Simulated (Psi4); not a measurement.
# doublet C2H3Cl2F+ at 4 levels

Wanted: a comparison of 4 runs (UHF/STO-3G, UHF/3-21G, UB3LYP/6-31G*, UHSE06/6-31G*) of doublet C2H3Cl2F+. 

The results are computed with Psi4 1.11.

1 further run of the same task is left out (set aside as unsound or not needed).

## 1. The system as given

C2H3Cl2F+ has 8 atoms, charge +1, and is taken as a doublet. As SMILES of the parent species, `CC(F)(Cl)Cl`. Geometry: relaxed at PBE0-D4/def2-TZVP. That shape belongs to the parent species and isn't relaxed for this state.

Bond lengths: C1–C2 1.502 Å, C2–F3 1.348 Å, C2–Cl4 1.776 Å, C2–Cl5 1.776 Å, C1–H6 1.091 Å, C1–H7 1.091 Å, C1–H8 1.088 Å. Some angles: C1–C2–F3 110.1°, C1–C2–Cl4 111.1°, C1–C2–Cl5 111.1°, F3–C2–Cl4 107.6°, F3–C2–Cl5 107.6°, Cl4–C2–Cl5 109.3°, C2–C1–H6 108.9°, C2–C1–H7 108.9°, C2–C1–H8 110.1°, H6–C1–H7 109.8°.

## 2. Energy and gradient at UHF/STO-3G (run 1)

The input, input.inp:

```
memory 1.6 GB

molecule {
  1 2
  C     -0.133500    -0.505900     0.646300
  C      0.199400     0.391300    -0.511300
  F      1.523600     0.643200    -0.537400
  Cl    -0.232400    -0.372700    -2.055900
  Cl    -0.641100     1.950200    -0.373000
  H      0.163400    -0.011800     1.572000
  H      0.414900    -1.442000     0.535900
  H     -1.202100    -0.709300     0.667600
  symmetry c1
}

set {
  basis STO-3G
  reference uhf
  puream true
  e_convergence 1e-09
  d_convergence 1e-08
  scf_type pk
  maxiter 100
}

energy_value, wavefunction = gradient('hf', return_wfn=True)
```

Run with:

```bash
psi4 input.inp input.out -n 1
```

input.out:

```text
[...]
  Running in c1 symmetry.
[...]
  Nuclear repulsion =  300.005224811808034
[...]
  Multiplicity = 2
[...]
  Nalpha       = 29
  Nbeta        = 28
[...]
    Number of basis functions: 36
[...]
   @UHF iter   1: -1082.99947158394662   -1.52445e+00   1.87862e-02 ADIIS/DIIS
[...]
   @UHF iter  33: -1083.35250636601086    3.18323e-12   4.69148e-09 DIIS
[...]
   @S^2 Observed:                7.670800712E-01
[...]
  @UHF Final Energy: -1083.35250636601086
   => Energetics <=
    Nuclear Repulsion Energy =            300.0052248118080342
    One-Electron Energy =               -2079.8741073725036586
    Two-Electron Energy =                 696.5163761946845398
    Total Energy =                      -1083.3525063660108572
  UHF NO Occupations:
  HONO-2 :   27  A 1.9984457
  HONO-1 :   28  A 1.9932742
[...]
 Multipole Moments:
 ------------------------------------------------------------------------------------
     Multipole            Electronic (a.u.)      Nuclear  (a.u.)        Total (a.u.)
 ------------------------------------------------------------------------------------
 L = 1.  Multiply by 2.5417464519 to convert [e a0] to [Debye]
 Dipole X            :          0.9769878           -1.2219839           -0.2449961
 Dipole Y            :          3.5490996           -4.0997213           -0.5506217
 Dipole Z            :         -4.6611437            5.3622794            0.7011357
 Magnitude           :                                                    0.9245532
[...]
  -Total Gradient:
     Atom            X                  Y                   Z
    ------   -----------------  -----------------  -----------------
       1        0.038664916561     0.046592951188    -0.054934016777
       2       -0.068833509496    -0.038835025660     0.037033067514
       3       -0.012110130305    -0.000106392908    -0.002792639479
       4        0.016724897357     0.031802179856     0.034579417488
       5        0.028962813407    -0.037573966846    -0.015641890046
       6       -0.002285769065    -0.003521273144     0.001310098293
       7       -0.002783272173    -0.000738841703     0.003336026899
       8        0.001660053709     0.002380369204    -0.002890063865
[...]
```

It took 3.3 s on 1 thread of Intel Xeon at 2.70GHz, shared host; peak memory 0.18 GiB.

## 3. Energy and forces at UHF/3-21G (run 2)

The input, job.py:

```python
import psi4

psi4.set_memory('1600 MB')
psi4.set_num_threads(1)
psi4.set_output_file('c2h3cl2f.out', False)

mol = psi4.geometry("""
1 2
C     -0.133500    -0.505900     0.646300
C      0.199400     0.391300    -0.511300
F      1.523600     0.643200    -0.537400
Cl    -0.232400    -0.372700    -2.055900
Cl    -0.641100     1.950200    -0.373000
H      0.163400    -0.011800     1.572000
H      0.414900    -1.442000     0.535900
H     -1.202100    -0.709300     0.667600
units angstrom
symmetry c1
no_reorient
no_com
""")

psi4.set_options(dict(reference='uhf', puream=True, e_convergence=1e-09, d_convergence=1e-08, scf_type='pk', maxiter=100))

e, wfn = psi4.gradient("scf/3-21G", return_wfn=True)
print('gradient / Eh bohr^-1')
print(e.np.round(6))
print(f'energy = {wfn.energy():.10f} Eh')
```

Run with:

```bash
python job.py
```

c2h3cl2f.out:

```text
[...]
  Running in c1 symmetry.
[...]
  Nuclear repulsion =  300.005224811808034
[...]
  Multiplicity = 2
[...]
  Nalpha       = 29
  Nbeta        = 28
[...]
    Number of basis functions: 59
[...]
   @UHF iter   1: -1089.93733401567738    2.44734e-01   8.55903e-03 DIIS/ADIIS
[...]
   @UHF iter  23: -1090.10046162280560    2.50111e-12   9.66633e-09 DIIS
[...]
   @S^2 Observed:                7.836095876E-01
[...]
  @UHF Final Energy: -1090.10046162280560
   => Energetics <=
    Nuclear Repulsion Energy =            300.0052248118080342
    One-Electron Energy =               -2089.1823041475186074
    Two-Electron Energy =                 699.0766177129048629
    Total Energy =                      -1090.1004616228055966
  UHF NO Occupations:
  HONO-2 :   27  A 1.9998340
  HONO-1 :   28  A 1.9835332
[...]
 Multipole Moments:
 ------------------------------------------------------------------------------------
     Multipole            Electronic (a.u.)      Nuclear  (a.u.)        Total (a.u.)
 ------------------------------------------------------------------------------------
 L = 1.  Multiply by 2.5417464519 to convert [e a0] to [Debye]
 Dipole X            :          1.7484889           -2.5804210           -0.8319321
 Dipole Y            :        -55.6620552           56.2299347            0.5678795
 Dipole Z            :         79.3707098          -80.3934847           -1.0227749
 Magnitude           :                                                    1.4355022
[...]
  -Total Gradient:
     Atom            X                  Y                   Z
    ------   -----------------  -----------------  -----------------
       1        0.009454530525     0.003855877023    -0.003011518619
       2       -0.048492977603     0.035853097724    -0.061248735866
       3       -0.003184266311    -0.004328618813     0.005205184030
       4        0.020701226502    -0.002772876464     0.040154066937
       5        0.025839409248    -0.031939810700     0.019038986098
       6       -0.000010074277     0.004443522790     0.004882075121
       7        0.001790027092    -0.005823249155    -0.002549947954
       8       -0.006097875177     0.000712057568    -0.002470109758
[...]
```

On the terminal:

```text
gradient / Eh bohr^-1
[[ 9.4550e-03  3.8560e-03 -3.0120e-03]
 [-4.8493e-02  3.5853e-02 -6.1249e-02]
 [-3.1840e-03 -4.3290e-03  5.2050e-03]
 [ 2.0701e-02 -2.7730e-03  4.0154e-02]
 [ 2.5839e-02 -3.1940e-02  1.9039e-02]
 [-1.0000e-05  4.4440e-03  4.8820e-03]
 [ 1.7900e-03 -5.8230e-03 -2.5500e-03]
 [-6.0980e-03  7.1200e-04 -2.4700e-03]]
energy = -1090.1004616228 Eh
```

Wall time 3.9 s (1 thread of Intel Xeon at 2.70GHz, shared host); peak memory 0.2 GiB.

## 4. Energy and gradient at UB3LYP/6-31G(d) (spherical functions) (run 3)

The input, input.dat:

```
memory 1.6 GB

molecule mol {
  1 2
  C
  C 1 1.501941
  F 2 1.348199 1 110.13502
  Cl 2 1.776496 3 107.59323 1 -121.18366
  Cl 2 1.776439 3 107.59345 1 121.18253
  H 1 1.090507 2 108.85966 3 59.80096
  H 1 1.090511 6 109.75259 2 119.05489
  H 1 1.087994 6 109.60248 7 120.41117
  units angstrom
  symmetry c1
}

set {
  reference            uks
  puream               true
  e_convergence        1e-09
  d_convergence        1e-08
  scf_type             pk
  dft_radial_points    99
  dft_spherical_points 590
  maxiter              100
}

energy_value, wavefunction = gradient("b3lyp/6-31G*", return_wfn=True)
oeprop(wavefunction, "QUADRUPOLE", "DIPOLE", "MULLIKEN_CHARGES")
```

Run with:

```bash
psi4 input.dat output.dat -n 1
```

output.dat:

```text
[...]
  Running in c1 symmetry.
[...]
  Nuclear repulsion =  300.005223806169909
[...]
  Multiplicity = 2
[...]
  Nalpha       = 29
  Nbeta        = 28
[...]
    Number of basis functions: 84
[...]
   @UKS iter   1: -1097.68035172458235    3.56556e-01   6.67838e-03 ADIIS/DIIS
[...]
   @UKS iter  19: -1097.82872489635861   -2.27374e-12   9.45145e-09 DIIS
[...]
   @S^2 Observed:                7.537711470E-01
[...]
  @UKS Final Energy: -1097.82872489635861
   => Energetics <=
    Nuclear Repulsion Energy =            300.0052238061699086
    One-Electron Energy =               -2097.0138745400226981
    Two-Electron Energy =                 762.5771487340956583
    DFT Exchange-Correlation Energy =     -63.3972228966014697
    Empirical Dispersion Energy =           0.0000000000000000
    VV10 Nonlocal Energy =                  0.0000000000000000
    Total Energy =                      -1097.8287248963586080
[...]
  -Total Gradient:
     Atom            X                  Y                   Z
    ------   -----------------  -----------------  -----------------
       1       -0.000007283398    -0.009840770821    -0.000887625853
       2       -0.000007211039     0.046435855005     0.026453870227
       3       -0.000002747200    -0.010524852301    -0.002389540485
       4       -0.000260416983    -0.015591193721    -0.015283393105
       5        0.000272635314    -0.015600131643    -0.015291818599
       6        0.002108429649     0.003642917799     0.001765754185
       7       -0.002106778122     0.003646043209     0.001761767858
       8        0.000003370757    -0.002152998609     0.003878710821
[...]
 Multipole Moments:
 ------------------------------------------------------------------------------------
     Multipole            Electronic (a.u.)      Nuclear  (a.u.)        Total (a.u.)
 ------------------------------------------------------------------------------------
 L = 1.  Multiply by 2.5417464519 to convert [e a0] to [Debye]
 Dipole X            :          0.0000290           -0.0000037            0.0000253
 Dipole Y            :          0.8271680           -0.3077168            0.5194512
 Dipole Z            :          6.2071986           -6.8527583           -0.6455597
 Magnitude           :                                                    0.8285993
 L = 2.  Multiply by 1.3450342976 to convert [e a0^2] to [Debye ang]
 Quadrupole XX       :       -282.0386031          260.5058523          -21.5327508
 Quadrupole XY       :         -0.0036672            0.0037625            0.0000952
[...]
```

It took 47 s on 1 thread of Intel Xeon at 2.70GHz, shared host; peak memory 0.77 GiB.

## 5. A single-point energy at UHSE06/6-31G(d) (spherical functions) (run 4)

The input, calc.in:

```
memory 1600 mb

molecule mol {
  1 2
  C     -0.133500    -0.505900     0.646300
  C      0.199400     0.391300    -0.511300
  F      1.523600     0.643200    -0.537400
  Cl    -0.232400    -0.372700    -2.055900
  Cl    -0.641100     1.950200    -0.373000
  H      0.163400    -0.011800     1.572000
  H      0.414900    -1.442000     0.535900
  H     -1.202100    -0.709300     0.667600
  symmetry c1
}

set reference uks
set puream true
set e_convergence 1e-09
set d_convergence 1e-08
set scf_type pk
set dft_radial_points 99
set dft_spherical_points 590
set maxiter 100

E, wfn = energy('hse06/6-31G*', return_wfn=True)
oeprop(wfn, 'MAYER_INDICES', 'WIBERG_LOWDIN_INDICES', 'LOWDIN_CHARGES', title='HSE06')
```

Run with:

```bash
psi4 -i calc.in -o calc.out -n 1
```

calc.out:

```text
[...]
  Running in c1 symmetry.
[...]
  Nuclear repulsion =  300.005224811808034
[...]
  Multiplicity = 2
[...]
  Nalpha       = 29
  Nbeta        = 28
[...]
    Number of basis functions: 84
[...]
   @UKS iter   1: -1097.23035782043667    3.72238e-01   6.33666e-03 ADIIS/DIIS
[...]
   @UKS iter  18: -1097.36553956871217   -2.95586e-12   9.65644e-09 DIIS
[...]
   @S^2 Observed:                7.546911347E-01
[...]
    Orbital Energies [Eh]
    ---------------------
    Alpha Occupied:
       1A   -102.001272     2A   -102.001253     3A    -25.014618
       4A    -10.659499     5A    -10.432195     6A     -9.823675
       7A     -9.823633     8A     -7.558437     9A     -7.558417
      10A     -7.552735    11A     -7.552728    12A     -7.543385
      13A     -7.543377    14A     -1.485037    15A     -1.192611
      16A     -1.129494    17A     -0.990885    18A     -0.861820
      19A     -0.774001    20A     -0.766172    21A     -0.723792
      22A     -0.655793    23A     -0.646202    24A     -0.626258
      25A     -0.620183    26A     -0.598771    27A     -0.590067
      28A     -0.580138    29A     -0.578215
    Alpha Virtual:
[...]
  @UKS Final Energy: -1097.36553956871217
   => Energetics <=
    Nuclear Repulsion Energy =            300.0052248118080342
    One-Electron Energy =               -2096.9431591292122903
    Two-Electron Energy =                 759.5594930536321954
    DFT Exchange-Correlation Energy =     -59.9870983049403250
    Empirical Dispersion Energy =           0.0000000000000000
    VV10 Nonlocal Energy =                  0.0000000000000000
    Total Energy =                      -1097.3655395687121654
[...]
 Multipole Moments:
 ------------------------------------------------------------------------------------
     Multipole            Electronic (a.u.)      Nuclear  (a.u.)        Total (a.u.)
 ------------------------------------------------------------------------------------
 L = 1.  Multiply by 2.5417464519 to convert [e a0] to [Debye]
 Dipole X            :          0.5660389           -1.2219839           -0.6559450
 Dipole Y            :          3.7194199           -4.0997213           -0.3803014
 Dipole Z            :         -4.9966906            5.3622794            0.3655888
 Magnitude           :                                                    0.8417531
[...]
```

It took 75 s on 1 thread of Intel Xeon at 2.70GHz, shared host; peak memory 0.82 GiB.

## 6. Overview of the runs

| run | level | integration grid | task | energy (Eh) | HOMO energy (eV) | LUMO energy (eV) | ⟨S²⟩ | wall time |
| --- | --- | --- | --- | --- | --- | --- | --- | --- |
| 1 | UHF/STO-3G | – | gradient | -1083.352506 | -16.32 | -10.46 | 0.767 | 3.3 s |
| 2 | UHF/3-21G | – | gradient | -1090.100462 | -18.17 | -10.48 | 0.784 | 3.9 s |
| 3 | UB3LYP/6-31G* (spherical functions) | 99 radial × 590 angular | gradient | -1097.828725 | -15.46 | -13.72 | 0.754 | 47 s |
| 4 | UHSE06/6-31G* (spherical functions) | 99 radial × 590 angular | energy | -1097.365540 | -15.29 | -13.94 | 0.755 | 75 s |

## 7. What came out

```
                                 quantity           value
                      run 4: total energy  -1097.36554 Eh
run 4: HOMO energy (highest over α and β)       -15.29 eV
 run 4: LUMO energy (lowest over α and β)       -13.94 eV
                              run 4: ⟨S²⟩           0.755
```

Totals of different functionals can't be ranked against each other. In run 1 the basis is minimal, so the values are rough. All runs together took 2.2 min, the longest 75 s.
